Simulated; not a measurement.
With the unnamed program at the PBE+D3(BJ) level (PAW), LuBrO in the tetragonal phase (P4/nmm; Lu on 2c, Br on 2c, O on 2b) relaxes to a = 3.758 Å, c = 8.292 Å. O has 4 nearest neighbours from 2.19 Å (tetrahedral). Its formation energy from the elements is -2.85 eV/atom, with no fitted shifts.

It is gapped at this level: 4.18 eV (smallest direct gap 4.19 eV). The valence maximum lies at Γ and the conduction minimum on the Γ–Z line, 19 % of the way from Γ (2 equivalent valleys). HSE06 on the same cell gives 5.47 eV. Gap from PBE+D3(BJ) with spin–orbit coupling: 4.05 eV. The electron mass is 0.35, 0.35, 0.85 mₑ (principal values). The hole mass is 0.36, 2.6, 2.6 mₑ (principal values).

The bulk modulus is 24.4 GPa. The relaxed-ion elastic constants in GPa are C11 = 149, C12 = 39.9, C13 = 16.0, C33 = 28.0, C44 = 14.5, C66 = 52.1. The elastic constants imply a Debye temperature near 229 K. Perturbation theory gives ε∞ = 4.57 (xx = yy), 3.86 (zz). Letting the ions move raises it to ε0 = 20.8 (xx = yy), 6.04 (zz). Born charges are Lu +3.76, Br -1.27, O -2.49 e. Without the LO–TO term the highest mode at Γ lies at 564 cm^-1. Bader charges are Lu +2.09, Br -0.74, O -1.35 e.

Measured, for comparison: V (Å³/atom) 19.73 [room temperature; 293 K; as given in COD 2214421: Acta Crystallographica Section E 63, i156 (2007)] against 19.51. The calculation is for a static lattice.

A phase with this formula and space group has been measured at room temperature (as given in COD 2214421: Acta Crystallographica Section E 63, i156 (2007)). The cell was relaxed with PBE+D3(BJ) under the symmetry of its start; of distortions, only those at the zone centre were tested. The references are the lowest solids computed at this level, not always the standard phases (solids in place of the gases). Spin–orbit coupling is left out wherever it is not named.

Potentials: the later of the program's two PAW sets.
